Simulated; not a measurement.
Diamond-structure Ge

All values below come from PBE (PAW).

Run with plane-wave cutoff 500 eV, 8×12×1 k mesh (along the axes of the cell as run), Fermi–Dirac smearing 0.05 eV, scalar-relativistic PAW data made under PBE.

Cell: relaxed at this level.

```
Quantity                             Result
--------------------------------  ---------
surface energy of the (110) face  1.26 J/m²
work function of the (110) face     4.71 eV
```

The slab of 16 atoms is relaxed and unreconstructed.

Static lattice: no zero-point or thermal effects.
